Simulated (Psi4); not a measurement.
# C2H8Si (dimethylsilane) at MP3/def2-SVP

What is the energy change on altering one bond length of C2H8Si (dimethylsilane) at MP3/def2-SVP? 

The results are computed with Psi4 1.11.

4 further runs of the same task are left out: 1 that didn't finish, 3 set aside as unsound or not needed.

### Step 1. Starting point

C2H8Si: 11 atoms, total charge 0, spin state singlet. SMILES: `C[SiH2]C`. The coordinates come from a PBE0-D4/def2-TZVP relaxation.

Bond lengths: C1–Si2 1.872 Å, Si2–C3 1.872 Å, C1–H4 1.092 Å, C1–H5 1.093 Å, C1–H6 1.093 Å, Si2–H7 1.491 Å, Si2–H8 1.491 Å, C3–H9 1.093 Å, C3–H10 1.092 Å, C3–H11 1.093 Å. Some angles: C1–Si2–C3 111.5°, C1–Si2–H7 109.5°, C1–Si2–H8 109.5°, C3–Si2–H7 109.5°, C3–Si2–H8 109.5°, Si2–C1–H4 111.0°, Si2–C1–H5 110.9°, Si2–C1–H6 110.9°, Si2–C3–H9 110.9°, Si2–C3–H10 111.0°.

### Step 2. The energy at MP3/def2-SVP

File c2h8si.xyz:

```xyz
11
C2H8Si
C     -1.050200     0.967200    -0.661200
Si    -0.309200    -0.653200    -0.087600
C      1.346600    -0.392300     0.745700
H     -2.015800     0.806900    -1.146100
H     -0.391700     1.464600    -1.377800
H     -1.204900     1.644900     0.182100
H     -0.139900    -1.564200    -1.256100
H     -1.245100    -1.319300     0.863300
H      2.058200     0.075200     0.060400
H      1.772600    -1.342000     1.077400
H      1.244800     0.255200     1.620300
```

File calc.py:

```python
import psi4

psi4.set_memory(1600000000)
psi4.set_num_threads(1)
psi4.set_output_file('psi4.out', False)

with open('c2h8si.xyz') as f:
    atoms = ''.join(f.readlines()[2:])
mol = psi4.geometry('0 1\n' + atoms + 'symmetry c1')

psi4.set_options({
    'basis': 'def2-SVP',
    'reference': 'rhf',
    'puream': True,
    'e_convergence': 1e-09,
    'd_convergence': 1e-08,
    'scf_type': 'pk',
    'num_frozen_docc': 7,
    'mp_type': 'conv',
})

result = psi4.energy('mp3', molecule=mol)
print(f'total energy {result:.8f} hartree = {result * 27.211386:.5f} eV')
```

On the command line:

```sh
$ python calc.py
```

psi4.out:

```text
[...]
  Running in c1 symmetry.
[...]
  Nuclear repulsion =  114.158504220796615
[...]
  Multiplicity = 1
[...]
  Nalpha       = 17
  Nbeta        = 17
[...]
    Number of basis functions: 86
[...]
   @RHF iter   1:  -369.07881981964340   -5.96754e-01   4.78143e-03 ADIIS/DIIS
[...]
   @RHF iter  10:  -369.19228020102798   -1.19371e-12   1.77853e-09 DIIS
[...]
    Orbital Energies [Eh]
    ---------------------
    Doubly Occupied:
       1A    -68.738098     2A    -11.210626     3A    -11.210599
       4A     -6.110137     5A     -4.220389     6A     -4.220282
       7A     -4.220136     8A     -0.950968     9A     -0.919353
      10A     -0.669828    11A     -0.572584    12A     -0.568340
      13A     -0.547556    14A     -0.547357    15A     -0.452922
      16A     -0.448658    17A     -0.443208
[...]
  @RHF Final Energy:  -369.19228020102798
   => Energetics <=
    Nuclear Repulsion Energy =            114.1585042207966154
    One-Electron Energy =                -734.5994893268155010
    Two-Electron Energy =                 251.2487049049908592
    Total Energy =                       -369.1922802010279838
[...]
 Multipole Moments:
 ------------------------------------------------------------------------------------
     Multipole            Electronic (a.u.)      Nuclear  (a.u.)        Total (a.u.)
 ------------------------------------------------------------------------------------
 L = 1.  Multiply by 2.5417464519 to convert [e a0] to [Debye]
 Dipole X            :         -0.5705622            0.6948138            0.1242515
 Dipole Y            :         -1.1721280            1.4281526            0.2560246
 Dipole Z            :         -0.1619001            0.1971487            0.0352486
 Magnitude           :                                                    0.2867568
[...]
	SCS-MP2 Total Energy (a.u.)        :  -369.60345913847488
	SOS-MP2 Total Energy (a.u.)        :  -369.60911732307375
[...]
	SOS-PI-MP2 Total Energy (a.u.)     :  -369.64118171707725
[...]
	MP2 Total Energy (a.u.)            :  -369.59214276927696
[...]
	SCS-MP3 Total Energy (a.u.)        :  -369.61496476818127
[...]
	MP3 Total Energy (a.u.)            :  -369.63816528810247
[...]
```

Standard output:

```text
total energy -369.63816529 hartree = -10058.36680 eV
```

Run time: 9.9 s. Hardware: 1 thread of Intel Xeon Platinum 8259CL at 2.50GHz (Skylake/Cascade Lake), shared host; peak memory 0.53 GiB.

### Step 3. The distorted shape, same level

File job.json:

```json
{
  "schema_name": "qcschema_input",
  "schema_version": 1,
  "molecule": {
    "schema_name": "qcschema_molecule",
    "schema_version": 2,
    "symbols": ["C", "Si", "C", "H", "H", "H", "H", "H", "H", "H", "H"],
    "geometry": [-1.75070842, 0.80316951, -2.52442277, -0.35042136, -2.2589427, -1.44047586, 2.77858715, -1.76591316, 0.13423292, -3.57542797, 0.50024641, -3.44075097, -0.50632377, 1.74311928, -3.87860051, -2.27693101, 3.1084105, 0.34411913, -0.03049073, -3.9804832, -3.64862084, -2.11901604, -3.51768928, 0.35646471, 4.12331626, -0.8824662, -1.1607964, 3.58361048, -3.56058606, 0.76105507, 2.58621303, -0.54231549, 1.78698738],
    "molecular_charge": 0,
    "molecular_multiplicity": 1,
    "fix_symmetry": "c1"
  },
  "driver": "energy",
  "model": {
    "method": "mp3",
    "basis": "def2-SVP"
  },
  "keywords": {
    "puream": true,
    "e_convergence": 1e-09,
    "d_convergence": 1e-08,
    "scf_type": "pk",
    "num_frozen_docc": 7,
    "mp_type": "conv"
  }
}
```

On the command line:

```sh
$ psi4 --qcschema job.json -n 1 --memory 1600MB
```

stdout:

```text
[...]
  Running in c1 symmetry.
[...]
  Nuclear repulsion =  111.857844419790425
[...]
  Multiplicity = 1
[...]
  Nalpha       = 17
  Nbeta        = 17
[...]
    Number of basis functions: 86
[...]
   @RHF iter   1:  -368.89424091810997   -7.61408e-01   5.02926e-03 DIIS/ADIIS
[...]
   @RHF iter  12:  -369.05097140966393   -2.72848e-12   2.31304e-09 DIIS
[...]
    Orbital Energies [Eh]
    ---------------------
    Doubly Occupied:
       1A    -68.750344     2A    -11.284448     3A    -11.213504
       4A     -6.122060     5A     -4.232416     6A     -4.232130
       7A     -4.232073     8A     -0.948241     9A     -0.910406
      10A     -0.676695    11A     -0.588544    12A     -0.565051
      13A     -0.557883    14A     -0.487366    15A     -0.463266
      16A     -0.452136    17A     -0.377876
[...]
  @RHF Final Energy:  -369.05097140966393
   => Energetics <=
    Nuclear Repulsion Energy =            111.8578444197904247
    One-Electron Energy =                -729.6287577889728482
    Two-Electron Energy =                 248.7199419595184509
    Total Energy =                       -369.0509714096639300
[...]
 Multipole Moments:
 ------------------------------------------------------------------------------------
     Multipole            Electronic (a.u.)      Nuclear  (a.u.)        Total (a.u.)
 ------------------------------------------------------------------------------------
 L = 1.  Multiply by 2.5417464519 to convert [e a0] to [Debye]
 Dipole X            :         -0.3649063            0.5944141            0.2295078
 Dipole Y            :         -1.9927983            1.8679765           -0.1248217
 Dipole Z            :         -1.0718957            0.7444469           -0.3274487
 Magnitude           :                                                    0.4188997
[...]
	SCS-MP2 Total Energy (a.u.)        :  -369.47401441286911
	SOS-MP2 Total Energy (a.u.)        :  -369.48103932601066
[...]
	SOS-PI-MP2 Total Energy (a.u.)     :  -369.51412147342194
[...]
	MP2 Total Energy (a.u.)            :  -369.45996458658595
[...]
	SCS-MP3 Total Energy (a.u.)        :  -369.48618857771021
[...]
	MP3 Total Energy (a.u.)            :  -369.50866124595046
[...]
```

The result, in JSON:

```text
{
 "driver": "energy",
 "model": {
  "method": "mp3",
  "basis": "def2-SVP"
 },
 "success": true,
 "return_result": -369.50866124595046,
 "properties": {
  "calcinfo_nbasis": 86,
  "calcinfo_nmo": 86,
  "calcinfo_nalpha": 17,
  "calcinfo_nbeta": 17,
  "calcinfo_natom": 11,
  "nuclear_repulsion_energy": 111.85784441979042,
  "return_energy": -369.50866124595046,
  "scf_one_electron_energy": -729.6287577889728,
  "scf_two_electron_energy": 248.71994195951845,
  "scf_dipole_moment": [0.2295077696131731, -0.12482174957460446, -0.3274487463343929],
  "scf_total_energy": -369.05097140966393,
  "scf_iterations": 12,
  "mp2_same_spin_correlation_energy": -0.07817170280914676,
  "mp2_opposite_spin_correlation_energy": -0.330821474112874,
  "mp2_singles_energy": 0.0,
  "mp2_doubles_energy": -0.40899317692202075,
  "mp2_correlation_energy": -0.4089931769220243,
  "mp2_total_energy": -369.45996458658595
 }
}
```

It took 9.9 s on 1 thread of Intel Xeon Platinum 8259CL at 2.50GHz (Skylake/Cascade Lake), shared host; peak memory 0.53 GiB.

### Step 4. What came out

At MP3/def2-SVP, 7 core orbitals frozen:

| quantity | value |
| --- | --- |
| first shape: total energy | -369.63817 Eh |
| first shape: HOMO energy (Hartree–Fock orbitals) | -12.06 eV |
| first shape: LUMO energy (Hartree–Fock orbitals) | 4.49 eV |
| first shape: HOMO–LUMO gap (Hartree–Fock orbitals) | 16.55 eV |
| first shape: correlation energy (7 core orbitals frozen) | -445.9 mEh |
| distorted shape: total energy | -369.50866 Eh |
| distorted shape: HOMO energy (Hartree–Fock orbitals) | -10.28 eV |
| distorted shape: LUMO energy (Hartree–Fock orbitals) | 1.76 eV |
| distorted shape: HOMO–LUMO gap (Hartree–Fock orbitals) | 12.04 eV |
| distorted shape: correlation energy (7 core orbitals frozen) | -457.7 mEh |
| energy change with the C1–H6 bond stretched from 1.093 to 1.967 Å | 3.524 eV |

What this shows: With the C1–H6 bond stretched from 1.093 to 1.967 Å the energy rises by 3.52 eV (340 kJ/mol). The first shape isn't relaxed at this level, so the change isn't measured from a minimum. A restricted reference can't describe the breaking bond well at this length.
